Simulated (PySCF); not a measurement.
Compound: C₅H₁₁N.
SMILES with atom numbers: `[CH3:1]/[CH:2]=[CH:3]/[CH2:4][CH2:5][NH2:6]` (hydrogens: H7, H8, H9 on C1; H10 on C2; H11 on C3; H12, H13 on C4; H14, H15 on C5; H16, H17 on N6)

The closed-shell SCF was solved with PySCF and density fitting under several settings on one GFN2-xTB geometry (grid level 2 and gas phase unless stated).

| settings | basis functions | SCF cycles | E (Eh) | HOMO (eV) | LUMO (eV) | dipole (D) |
| --- | --- | --- | --- | --- | --- | --- |
| PBE0/pcSseg-1 | 157 | 13 | -251.5411 | -6.50 | 0.70 | 1.36 |
| PBE0/def2-SVPD | 208 | 13 | -251.4098 | -6.60 | 0.58 | 1.34 |
| KT2/pcSseg-1 | 157 | 15 | -256.1764 | -5.22 | -0.33 | 1.23 |
| PBE0/ANO-RCC-VDZP | 139 | 13 | -251.6498 | -6.42 | 0.51 | 1.26 |
| BP86/pcSseg-1, damping 0.2 at the start, DIIS from the seventh cycle | 157 | 16 | -251.8474 | -5.19 | -0.42 | 1.28 |
| PBE0/def2-SVPD, IEF-PCM chloroform, level shift 0.2 Eh | 208 | 11 | -251.4154 | -6.61 | 0.65 | 1.64 |

Q: Estimate the rows for these settings: (1) OPBE/def2-SVPD, energy threshold 1e-06 Eh, fitting basis def2-universal-jkfit; (2) LDA/pcSseg-1, grid level 1, energy threshold 1e-07 Eh.

A: 
```csv
settings,basis functions,SCF cycles,E (Eh),HOMO (eV),LUMO (eV),dipole (D)
"OPBE/def2-SVPD, energy threshold 1e-06 Eh, fitting basis def2-universal-jkfit",208,8,-251.6186,-5.19,-0.30,1.23
"LDA/pcSseg-1, grid level 1, energy threshold 1e-07 Eh",157,8,-249.5380,-5.20,-0.56,1.34
```

Q: Over all rows, what range does the HOMO–LUMO gap span?

A: From 4.64 eV (LDA/pcSseg-1, grid level 1, energy threshold 1e-07 Eh) to 7.26 eV (PBE0/def2-SVPD, IEF-PCM chloroform, level shift 0.2 Eh). The functional of the narrowest has no exact exchange, that of the widest 25 % exact exchange.

Q: Compare two rows with the functional PBE0: PBE0/ANO-RCC-VDZP and PBE0/def2-SVPD. Which energy is lower, and by how much?

A: PBE0/ANO-RCC-VDZP (139 functions) lies 0.2400 Eh or 151 kcal/mol below PBE0/def2-SVPD (208 functions). The smaller set gives the lower energy; the two sets aren't nested, so the variational bound doesn't order them by size.

Cycle counts include a coarse-grid stage where the run had one. KT2 was designed for NMR shieldings or shifts; total energies of different functionals aren't comparable. ANO-RCC sets were contracted for a scalar-relativistic Hamiltonian, but ran non-relativistically here. The species at its GFN2-xTB geometry (one conformer only).

The values belong to the conformer `[CH3:1]/[CH:2]=[CH:3]/[CH2:4][CH2:5][NH2:6]`: C2–C3–C4–C5 -118°, C3–C4–C5–N6 -179°, H–N6–C5–C4 -59°, H–N6–C5–C4 59°.

Timing: 8 timed runs behind this (inputs of 17 atoms) needed 18 to 75 s of wall time each (median 36 s), on one thread of Arm Neoverse N1 or Arm Neoverse V1 (where recorded). Of these: LDA/pcSseg-1 NMR shielding, 18 s; PBE0/ANO-RCC-VDZP indirect spin-spin coupling, 29 s; BP86/pcSseg-1 NMR shielding, 31 s; KT2/pcSseg-1 NMR shielding, 42 s; PBE0/pcSseg-1 NMR shielding, 54 s; TDDFT PBE0/def2-SVPD, 75 s. Each time covers all that its run computed. Some hosts were shared with other jobs.
